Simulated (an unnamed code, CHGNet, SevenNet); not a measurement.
# CdGa₂Te₄ (I-4, No. 82): properties by level of theory

```tsv
level (code)	lattice constant a (Å)	lattice parameter c (Å)
CHGNet 0.3.0 (CHGNet)	6.293	12.064
CHGNet-r²SCAN (CHGNet)	6.235	11.713
SevenNet-0 (SevenNet)	6.261	11.982
PBEsol (unnamed code)	6.105	11.784
```

The unnamed code's density-functional and Hartree–Fock values are scalar-relativistic unless marked +SOC, with PAW data made under PBE.

Computed values are for the static lattice.

The unnamed code is an electronic-structure program.
